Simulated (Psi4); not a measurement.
**UMP2/aug-pcseg-1 (density fitting, density fitting for correlation, sweep point 2) run of Si2NH6 (SMILES N[SiH][SiH3])**

What is the vertical electron affinity of Si2NH6 at UMP2/aug-pcseg-1 (density fitting, density fitting for correlation, sweep point 2)? 

The calculation is run with Psi4 1.11.

## (1) The molecule

Si2NH6 has 9 atoms, charge 0, and is taken as a doublet. SMILES: `N[SiH][SiH3]`. The coordinates come from a PBE0-D4/def2-TZVP relaxation. This is one conformer, not always the lowest.

Bond lengths: N1–Si2 1.725 Å, Si2–Si3 2.338 Å, N1–H4 1.007 Å, N1–H5 1.007 Å, Si2–H6 1.494 Å, Si3–H7 1.491 Å, Si3–H8 1.490 Å, Si3–H9 1.488 Å. Some angles: N1–Si2–Si3 110.8°, N1–Si2–H6 105.7°, Si3–Si2–H6 112.7°, Si2–N1–H4 121.0°, Si2–N1–H5 120.5°, Si2–Si3–H7 114.8°, Si2–Si3–H8 108.4°, Si2–Si3–H9 108.6°, H4–N1–H5 111.4°, H7–Si3–H8 107.8°.

## (2) The energy at UMP2/aug-pcseg-1 (density fitting, density fitting for correlation, sweep point 2)

Contents of h6nsi2.dat:

```
memory 1600 mb

molecule {
  0 2
  N     -0.800100     0.840300    -1.401300
  Si    -0.412600     0.902100     0.278900
  Si     0.627800    -1.077000     0.962500
  H     -1.356700     0.089900    -1.777700
  H     -0.920900     1.689300    -1.930000
  H      0.461600     2.102100     0.448200
  H      1.938500    -1.353900     0.307200
  H     -0.282400    -2.217000     0.659800
  H      0.833300    -1.021900     2.435300
  units angstrom
  symmetry c1
}

set reference uhf
set puream true
set scf_type df
set num_frozen_docc 11
set maxiter 100

E, wfn = energy("mp2/aug-pcseg-1", return_wfn=True)
print_variables()
```

The run is started by

```
$ psi4 -i h6nsi2.dat -o h6nsi2.out -n 1
```

h6nsi2.out:

```text
[...]
  Running in c1 symmetry.
[...]
  Nuclear repulsion =  142.943163932594928
[...]
  Multiplicity = 2
[...]
  Nalpha       = 21
  Nbeta        = 20
[...]
    Number of basis functions: 131
[...]
   @DF-UHF iter   1:  -635.59235035158667   -6.67695e-01   3.67228e-03 DIIS/ADIIS
[...]
   @DF-UHF iter  14:  -635.73491205459050   -6.36646e-12   4.93809e-09 DIIS
[...]
   @S^2 Observed:                7.583362761E-01
[...]
    Orbital Energies [Eh]
    ---------------------
    Alpha Occupied:
       1A    -68.753839     2A    -68.739846     3A    -15.542028
       4A     -6.124684     5A     -6.111908     6A     -4.244912
       7A     -4.237126     8A     -4.236454     9A     -4.227393
      10A     -4.226622    11A     -4.226149    12A     -1.153644
      13A     -0.749668    14A     -0.682355    15A     -0.666861
      16A     -0.540445    17A     -0.488309    18A     -0.478982
      19A     -0.464608    20A     -0.422541    21A     -0.290381
    Alpha Virtual:
      22A      0.028805    23A      0.033651    24A      0.040555
      25A      0.044923    26A      0.054141    27A      0.055587
[...]
  @DF-UHF Final Energy:  -635.73491205459050
   => Energetics <=
    Nuclear Repulsion Energy =            142.9431639325949277
    One-Electron Energy =               -1164.6202227127598690
    Two-Electron Energy =                 385.9421467255745029
    Total Energy =                       -635.7349120545904952
  UHF NO Occupations:
  HONO-2 :   19  A 1.9990832
  HONO-1 :   20  A 1.9971091
  HONO-0 :   21  A 1.0000000
  LUNO+0 :   22  A 0.0028909
  LUNO+1 :   23  A 0.0009168
[...]
 Multipole Moments:
 ------------------------------------------------------------------------------------
     Multipole            Electronic (a.u.)      Nuclear  (a.u.)        Total (a.u.)
 ------------------------------------------------------------------------------------
 L = 1.  Multiply by 2.5417464519 to convert [e a0] to [Debye]
 Dipole X            :         -1.3041899            0.9740881           -0.3301019
 Dipole Y            :          1.2683330           -1.1321876            0.1361454
 Dipole Z            :          0.5174022           -0.9719141           -0.4545118
 Magnitude           :                                                    0.5779998
[...]
```

Wall time 2.8 s (1 thread of Intel Xeon 6975P-C (Granite Rapids), shared host); peak memory 0.26 GiB.

## (3) The singlet anion

Contents of calc.in:

```
memory 1600 MB

molecule mol {
  -1 1
  N     -0.800100     0.840300    -1.401300
  Si    -0.412600     0.902100     0.278900
  Si     0.627800    -1.077000     0.962500
  H     -1.356700     0.089900    -1.777700
  H     -0.920900     1.689300    -1.930000
  H      0.461600     2.102100     0.448200
  H      1.938500    -1.353900     0.307200
  H     -0.282400    -2.217000     0.659800
  H      0.833300    -1.021900     2.435300
  symmetry c1
}

set basis aug-pcseg-1
set reference rhf
set puream true
set scf_type df
set num_frozen_docc 11

e_tot, wfn = energy('mp2', return_wfn=True)
```

The run is started by

```
$ psi4 -i calc.in -o calc.out -n 1
```

calc.out:

```text
[...]
  Running in c1 symmetry.
[...]
  Nuclear repulsion =  142.943163932594928
[...]
  Multiplicity = 1
[...]
  Nalpha       = 21
  Nbeta        = 21
[...]
    Number of basis functions: 131
[...]
   @DF-RHF iter   1:  -635.51069435539614   -5.86039e-01   4.30653e-03 ADIIS/DIIS
[...]
   @DF-RHF iter  14:  -635.71457754432333   -2.20552e-11   4.88767e-09 DIIS
[...]
    Orbital Energies [Eh]
    ---------------------
    Doubly Occupied:
       1A    -68.566728     2A    -68.531893     3A    -15.351199
       4A     -5.938391     5A     -5.901062     6A     -4.053180
       7A     -4.053129     8A     -4.052488     9A     -4.016320
      10A     -4.015380    11A     -4.014080    12A     -0.964110
      13A     -0.562922    14A     -0.495768    15A     -0.483586
      16A     -0.341167    17A     -0.319419    18A     -0.318213
      19A     -0.264576    20A     -0.223589    21A     -0.020750
[...]
  @DF-RHF Final Energy:  -635.71457754432333
   => Energetics <=
    Nuclear Repulsion Energy =            142.9431639325949277
    One-Electron Energy =               -1172.3395875854196220
    Two-Electron Energy =                 393.6818461085014746
    Total Energy =                       -635.7145775443232196
[...]
 Multipole Moments:
 ------------------------------------------------------------------------------------
     Multipole            Electronic (a.u.)      Nuclear  (a.u.)        Total (a.u.)
 ------------------------------------------------------------------------------------
 L = 1.  Multiply by 2.5417464519 to convert [e a0] to [Debye]
 Dipole X            :         -0.2786336            0.9740881            0.6954545
 Dipole Y            :          0.4472625           -1.1321876           -0.6849251
 Dipole Z            :         -0.3740385           -0.9719141           -1.3459525
 Magnitude           :                                                    1.6626387
[...]
```

It took 2.3 s on 1 thread of Intel Xeon 6975P-C (Granite Rapids), shared host; peak memory 0.26 GiB.

## (4) Outcome

At UMP2/aug-pcseg-1 (density fitting, density fitting for correlation, sweep point 2), 11 core orbitals frozen:

| quantity | value |
| --- | --- |
| doublet Si2NH6: total energy | -636.10233 Eh |
| doublet Si2NH6: HOMO energy (Hartree–Fock orbitals) (highest over α and β) | -7.90 eV |
| doublet Si2NH6: LUMO energy (Hartree–Fock orbitals) (lowest over α and β) | 0.71 eV |
| doublet Si2NH6: correlation energy (11 core orbitals frozen) | -367.4 mEh |
| doublet Si2NH6: ⟨S²⟩ of the reference determinant | 0.758 |
| singlet anion: total energy | -636.11385 Eh |
| singlet anion: HOMO energy (Hartree–Fock orbitals) | -0.56 eV |
| singlet anion: LUMO energy (Hartree–Fock orbitals) | 3.21 eV |
| singlet anion: HOMO–LUMO gap (to an unbound level, set by the basis) | 3.78 eV |
| singlet anion: correlation energy (11 core orbitals frozen) | -399.3 mEh |
| vertical electron affinity (to the singlet anion) | 0.313 eV |

In words: At fixed nuclei the extra electron is bound by 0.31 eV (30.2 kJ/mol).
